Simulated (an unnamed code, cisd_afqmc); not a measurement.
Species: S, charge 0, triplet.

Property: electron affinity (S- (doublet) against S (triplet)), in eV. Radicals and triplets start from unrestricted determinants; spin-orbit coupling is neglected. Cores are frozen in correlated methods. Rows without X2C or -DK are non-relativistic. AFQMC/CISD: phaseless, guided by CISD from CCSD amplitudes; bars are statistical, one sigma. Outlying blocks are dropped, and bars are widened where a walk drifts. Over all cases where full CI ran beside it in this data, AFQMC minus full CI had a median of +0.1 mEh and passed +0.4 mEh in a tenth of the cases. CBS(X,Y): correlation extrapolated as X^-3, Hartree-Fock from the larger set. A bracket is a step between two methods taken in the basis named. Functionals run without relativity, which enters their misses. 'core' is core correlation in cc-pwCVTZ (1s frozen past Ne), 'X2C' scalar relativity in cc-pVTZ-DK, both at CCSD(T). Full CI freezes restricted core orbitals, also for open shells; the composite that ends in it estimates full CI at the basis-set limit. def2-TZVPD holds few diffuse functions, which lowers the functionals' binding of the extra electron.

Measured: 2.08 eV (pymatgen's periodic table).

| level | program | electron affinity (eV) | error against that value |
|---|---|---|---|
| HF/aug-cc-pV(T+d)Z | unnamed code | 0.89 | -1.19 |
| PBE/def2-TZVPD | unnamed code | 2.17 | 0.09 |
| PBE0/def2-TZVPD | unnamed code | 2.07 | -0.01 |
| r2SCANh/def2-TZVPD | unnamed code | 2.09 | 0.01 |
| wB97X-V/def2-TZVPD | unnamed code | 2.12 | 0.04 |
| wB97M-V/def2-TZVPD | unnamed code | 2.12 | 0.04 |
| CCSD(T)/aug-cc-pV(T+d)Z | unnamed code | 1.95 | -0.13 |
| AFQMC/CISD/aug-cc-pV(Q+d)Z | cisd_afqmc | 2.04 ± 0.01 | -0.04 |
| CCSD(T)/CBS(aug-cc-pV(T+d)Z,aug-cc-pV(Q+d)Z) + [AFQMC/CISD - CCSD(T)]/aug-cc-pV(T+d)Z + core + X2C | unnamed code + cisd_afqmc | 2.10 ± 0.01 | 0.02 |
| CCSD(T)/CBS(aug-cc-pV(T+d)Z,aug-cc-pV(Q+d)Z) + [CCSDTQ - CCSD(T)]/aug-cc-pV(T+d)Z + core + X2C | unnamed code | 2.10 | 0.02 |
| CCSD(T)/CBS(aug-cc-pV(T+d)Z,aug-cc-pV(Q+d)Z) + [CCSDT(Q) - CCSD(T)]/aug-cc-pV(Q+d)Z + [FCI - CCSDT(Q)]/aug-cc-pV(D+d)Z + core + X2C | unnamed code | 2.10 | 0.02 |

The unnamed code is a program for electronic structure.
